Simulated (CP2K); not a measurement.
# HNO3 (nitric acid): PBE0/TZV2P-MOLOPT-PBE0-GTH (core potential)

Aim: the vertical ionisation energy of HNO3 (nitric acid) at PBE0/TZV2P-MOLOPT-PBE0-GTH (core potential), from 2 runs. 

The calculation is run with CP2K 2026.2.

1 further run of the same task is left out (set aside as unsound or not needed).

**1. The structure to begin with**

HNO3 has 5 atoms, charge 0, and is taken as a singlet. As SMILES, `O=[N+]([O-])O`. The shape is that of a PBE0-D4/def2-TZVP optimisation. This is one conformer, not always the lowest.

Bond lengths: O1–N2 1.186 Å, N2–O3 1.201 Å, N2–O4 1.385 Å, O4–H5 0.970 Å. Angles: O1–N2–O3 130.2°, O1–N2–O4 114.2°, O3–N2–O4 115.7°, N2–O4–H5 103.1°.

**2. The energy at PBE0/TZV2P-MOLOPT-PBE0-GTH (core potential)**

Contents of calc.inp:

```
&GLOBAL
  PROJECT calc
  RUN_TYPE ENERGY
  PRINT_LEVEL MEDIUM
&END

&FORCE_EVAL
  METHOD QUICKSTEP
  &DFT
    BASIS_SET_FILE_NAME BASIS_MOLOPT_UZH
    BASIS_SET_FILE_NAME BASIS_ADMM_UZH
    POTENTIAL_FILE_NAME POTENTIAL_UZH
    &QS
      METHOD GPW
      EPS_DEFAULT 1.0E-10
    &END
    &MGRID
      CUTOFF 400
      REL_CUTOFF 50
      NGRIDS 4
    &END
    &POISSON
      PERIODIC NONE
      POISSON_SOLVER MULTIPOLE
    &END
    &SCF
      SCF_GUESS ATOMIC
      EPS_SCF 1.0E-06
      MAX_SCF 80
      ADDED_MOS 5
      &DIAGONALIZATION
        ALGORITHM STANDARD
      &END
      &MIXING
        METHOD DIRECT_P_MIXING
        ALPHA 0.4
      &END
    &END
    &XC
      &XC_FUNCTIONAL
        &PBE
          SCALE_X 0.75
          SCALE_C 1.0
        &END
      &END
      &HF
        FRACTION 0.25
        &SCREENING
          EPS_SCHWARZ 1.0E-09
        &END
        &MEMORY
          MAX_MEMORY 1050
        &END
      &END
    &END
    &AUXILIARY_DENSITY_MATRIX_METHOD
      ADMM_TYPE ADMMS
      EXCH_CORRECTION_FUNC PBEX
    &END
    &PRINT
      &MOMENTS
        PERIODIC F
        REFERENCE COM
        MAX_MOMENT 1
      &END
      &MO ON
        ENERGIES T
        OCCUPATION_NUMBERS T
        NDIGITS 6
        &EACH
          QS_SCF 0
        &END
        ADD_LAST NUMERIC
      &END
      &HIRSHFELD OFF
      &END
    &END
  &END
  &SUBSYS
    &CELL
      ABC 9.2 9.1 8.5
      PERIODIC NONE
    &END
    &COORD
      UNIT bohr
      O      2.4904134    -0.5967755     1.4106806
      N      0.4782708    -0.5286131     0.4274372
      O     -1.1271082    -2.1239766     0.2673018
      O     -0.0832991     1.7630200    -0.7066820
      H     -1.7582768     1.4863452    -1.3987186
    &END
    &TOPOLOGY
      &CENTER_COORDINATES
      &END
    &END
    &KIND O
      BASIS_SET ORB TZV2P-MOLOPT-PBE0-GTH-q6
      BASIS_SET AUX_FIT admm-tzp-q6
      POTENTIAL GTH-PBE0-q6
    &END
    &KIND N
      BASIS_SET ORB TZV2P-MOLOPT-PBE0-GTH-q5
      BASIS_SET AUX_FIT admm-tzp-q5
      POTENTIAL GTH-PBE0-q5
    &END
    &KIND H
      BASIS_SET ORB TZV2P-MOLOPT-PBE0-GTH-q1
      BASIS_SET AUX_FIT admm-tzp-q1
      POTENTIAL GTH-PBE0-q1
    &END
  &END
&END
```

Launch:

```
$ OMP_NUM_THREADS=1 cp2k.psmp calc.inp > calc.out
```

What it wrote:

```text
CP2K| version string:                                       CP2K version 2026.2
[...]
 GLOBAL| Method name                                                        CP2K
[...]
 GLOBAL| Run type                                                         ENERGY
[...]
 DFT| Spin restricted Kohn-Sham (RKS) calculation                            RKS
 DFT| Multiplicity                                                             1
[...]
 DFT| Charge                                                                   0
[...]
 FUNCTIONAL| PBE:
 QS| Method:                                                                 GPW
[...]
 QS| Density cutoff [a.u.]:                                                200.0
[...]
 QS| Relative density cutoff [a.u.]:                                        25.0
[...]
                             - Atoms:                                          5
[...]
                             - Spherical basis functions:                    130
[...]
 Number of electrons:                                                         24
[...]
     1 P_Mix/Diag. 0.40E+00    2.1     1.36607656       -55.9368838598 -5.59E+01
[...]
    16 DIIS/Diag.  0.10E-05    1.4     0.00000056       -58.4153269899 -4.98E-11
  *** SCF run converged in    16 steps ***
[...]
  Overlap energy of the core charge distribution:               0.00000008283288
  Self energy of the core charge distribution:               -149.72480493796212
  Core Hamiltonian energy:                                     42.99137944730155
  Hartree energy:                                              61.54763075914072
  Exchange-correlation energy:                                -10.17767606418363
  Hartree-Fock Exchange energy:                                -3.05185627703699
  Total energy:                                               -58.41532698990758
[...]
                     Mulliken Population Analysis
 #  Atom  Element  Kind  Atomic population                           Net charge
       1     O        1          6.201783                             -0.201783
       2     N        2          4.611826                              0.388174
       3     O        1          6.252106                             -0.252106
       4     O        1          6.101083                             -0.101083
       5     H        3          0.833202                              0.166798
 # Total charge                             24.000000                 -0.000000
[...]
  Dipole moment [Debye]
    X= -0.1708933E+01 Y=  0.1128851E+01 Z= -0.1242431E+01  Total=      2.3954946
 ENERGY| Total FORCE_EVAL ( QS ) energy [hartree]            -58.415326989907577
[...]
```

Wall time 25 s (1 thread of Arm Neoverse V2, shared host); peak memory 0.79 GiB.

**3. The doublet cation**

Contents of job.inp:

```
&GLOBAL
 PROJECT_NAME job
 RUN_TYPE ENERGY
 PRINT_LEVEL MEDIUM
&END GLOBAL
&FORCE_EVAL
 METHOD QS
 &DFT
  BASIS_SET_FILE_NAME BASIS_MOLOPT_UZH
  BASIS_SET_FILE_NAME BASIS_ADMM_UZH
  POTENTIAL_FILE_NAME POTENTIAL_UZH
  CHARGE 1
  MULTIPLICITY 2
  LSD T
  &QS
   METHOD GPW
   EPS_DEFAULT 1.0E-10
  &END QS
  &MGRID
   CUTOFF 400
   REL_CUTOFF 50
   NGRIDS 4
  &END MGRID
  &POISSON
   PERIODIC NONE
   POISSON_SOLVER MULTIPOLE
  &END POISSON
  &SCF
   SCF_GUESS ATOMIC
   EPS_SCF 1.0E-06
   MAX_SCF 40
   &OT
    MINIMIZER DIIS
    PRECONDITIONER FULL_ALL
   &END OT
   &OUTER_SCF
    EPS_SCF 1.0E-06
    MAX_SCF 10
   &END OUTER_SCF
  &END SCF
  &XC
   &XC_FUNCTIONAL
    &PBE
     SCALE_X 0.75
     SCALE_C 1.0
    &END PBE
   &END XC_FUNCTIONAL
   &HF
    FRACTION 0.25
    &SCREENING
     EPS_SCHWARZ 1.0E-09
    &END SCREENING
    &MEMORY
     MAX_MEMORY 1050
    &END MEMORY
   &END HF
  &END XC
  &AUXILIARY_DENSITY_MATRIX_METHOD
   ADMM_TYPE ADMMS
   EXCH_CORRECTION_FUNC PBEX
  &END AUXILIARY_DENSITY_MATRIX_METHOD
  &PRINT
   &MOMENTS
    PERIODIC F
    REFERENCE COM
    MAX_MOMENT 1
   &END MOMENTS
   &MO_CUBES
    NLUMO 3
    NHOMO -1
    WRITE_CUBE F
   &END MO_CUBES
   &HIRSHFELD OFF
   &END HIRSHFELD
  &END PRINT
 &END DFT
 &SUBSYS
  &CELL
   ABC 9.2 9.1 8.5
   PERIODIC NONE
  &END CELL
  &COORD
   SCALED T
   O    0.62219076   0.47579176   0.58745118
   N    0.50645380   0.47975549   0.52623824
   O    0.41411359   0.38698297   0.51626882
   O    0.47415272   0.61301703   0.45563235
   H    0.37780924   0.59692802   0.41254882
  &END COORD
  &KIND O
   BASIS_SET ORB TZV2P-MOLOPT-PBE0-GTH-q6
   BASIS_SET AUX_FIT admm-tzp-q6
   POTENTIAL GTH-PBE0-q6
  &END KIND
  &KIND N
   BASIS_SET ORB TZV2P-MOLOPT-PBE0-GTH-q5
   BASIS_SET AUX_FIT admm-tzp-q5
   POTENTIAL GTH-PBE0-q5
  &END KIND
  &KIND H
   BASIS_SET ORB TZV2P-MOLOPT-PBE0-GTH-q1
   BASIS_SET AUX_FIT admm-tzp-q1
   POTENTIAL GTH-PBE0-q1
  &END KIND
 &END SUBSYS
&END FORCE_EVAL
```

Launch:

```
$ OMP_NUM_THREADS=1 cp2k.psmp -i job.inp > job.out 2>&1
```

What it wrote, shortened:

```text
CP2K| version string:                                       CP2K version 2026.2
[...]
 GLOBAL| Method name                                                        CP2K
[...]
 GLOBAL| Run type                                                         ENERGY
[...]
 DFT| Spin unrestricted (spin-polarized) Kohn-Sham calculation               UKS
 DFT| Multiplicity                                                             2
[...]
 DFT| Charge                                                                   1
[...]
 FUNCTIONAL| PBE:
 QS| Method:                                                                 GPW
[...]
 QS| Density cutoff [a.u.]:                                                200.0
[...]
 QS| Relative density cutoff [a.u.]:                                        25.0
[...]
                             - Atoms:                                          5
[...]
                             - Spherical basis functions:                    130
[...]
 Number of electrons:                                                         12
[...]
     1 OT DIIS     0.15E+00    4.4     0.07512806       -55.4751405700 -5.55E+01
[...]
    18 OT DIIS     0.15E+00    3.7     0.00000094       -57.9632943665 -4.03E-09
  *** SCF run converged in    18 steps ***
[...]
  Overlap energy of the core charge distribution:               0.00000008283292
  Self energy of the core charge distribution:               -149.72480493796212
  Core Hamiltonian energy:                                     42.34696370595505
  Hartree energy:                                              62.20995166762177
  Exchange-correlation energy:                                 -9.85180174907634
  Hartree-Fock Exchange energy:                                -2.94360313589173
  Total energy:                                               -57.96329436652046
[...]
                     Mulliken Population Analysis
 #  Atom  Element  Kind  Atomic population (alpha,beta) Net charge  Spin moment
       1     O        1         3.100096     2.771452     0.128452     0.328645
       2     N        2         2.277284     2.342685     0.380032    -0.065401
       3     O        1         3.242526     2.558871     0.198603     0.683655
[...]
  Dipole moment [Debye]
    X= -0.2140103E+01 Y=  0.2517655E+00 Z= -0.1114488E+01  Total=      2.4260068
[...]
 HOMO - LUMO gap [eV] :    3.121275
 ENERGY| Total FORCE_EVAL ( QS ) energy [hartree]            -57.963294366520465
[...]
```

It took 3.7 min on 1 thread of Arm Neoverse V2, shared host; peak memory 1 GiB.

**4. Summary of results**

Level: PBE0/TZV2P-MOLOPT-PBE0-GTH (core potential).

| quantity | value |
| --- | --- |
| singlet HNO3: total energy | -58.41533 Eh |
| singlet HNO3: dipole moment | 2.40 D |
| singlet HNO3: HOMO energy | -9.46 eV |
| singlet HNO3: LUMO energy | -1.98 eV |
| singlet HNO3: HOMO–LUMO gap | 7.48 eV |
| doublet cation: total energy | -57.96329 Eh |
| doublet cation: HOMO energy (highest over α and β) | -18.19 eV |
| doublet cation: LUMO energy (lowest over α and β) | -15.07 eV |
| doublet cation: ⟨S²⟩ | 0.761 |
| vertical ionisation energy (to the doublet cation) | 12.300 eV |

The vertical ionisation energy comes to 12.30 eV (284 kcal/mol). The negative HOMO energy of the first species, 9.46 eV, lies 2.84 eV below that difference.
